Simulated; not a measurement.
Stretching the S1–H2 bond and 1 like it together in H2S (SMILES S) (multiplicity 1 held, fragments rigid). Energies count from the point at 1.343 Å.
Geometry at that point (charge 0, multiplicity 1):
```xyz
3

S      0.000     0.103     0.000
H     -0.967    -0.828     0.000
H      0.973    -0.821     0.000
```

Signs of static correlation in 6-31G, from runs.

| R (Å) | T1 of restricted CCSD | ⟨S²⟩ of UHF | largest double amplitude of restricted CCSD |
|---|---|---|---|
| 1.074 | 0.005 | 0.000 | 0.046 |
| 1.208 | 0.005 | 0.000 | 0.049 |
| 1.343 | 0.006 | 0.000 | 0.062 |
| 1.477 | 0.008 | 0.000 | 0.079 |
| 1.611 | 0.010 | 0.000 | 0.099 |
| 1.813 | 0.015 | ? | ? |
| 2.014 | 0.019 | 1.133 | 0.177 |
| 2.350 | 0.028 | 1.674 | 0.281 |
| 2.685 | 0.038 | 1.877 | 0.441 |
| 3.088 | 0.058 | 1.963 | 0.627 |
| 3.625 | 0.058 | 1.994 | 0.766 |
| 4.296 | 0.058 | 2.000 | 0.827 |

Q: Fill in the missing entries.

A: 
- 1.813, ⟨S²⟩ of UHF: 0.404
- 1.813, largest double amplitude of restricted CCSD: 0.133

Doubts at one or more of the structures used: a restricted determinant that unrestricted orbitals would lower (R-CCSD(T)/6-31G); other coupled-cluster roots lie near (R-CCSD(T)/6-31G); T1 above 0.05 (R-CCSD(T)/6-31G, U-CCSD(T)/6-31G); a spin-contaminated determinant (U-CCSD(T)/6-31G); the program's own flag: large difference (U-CCSD(T)/6-31G).
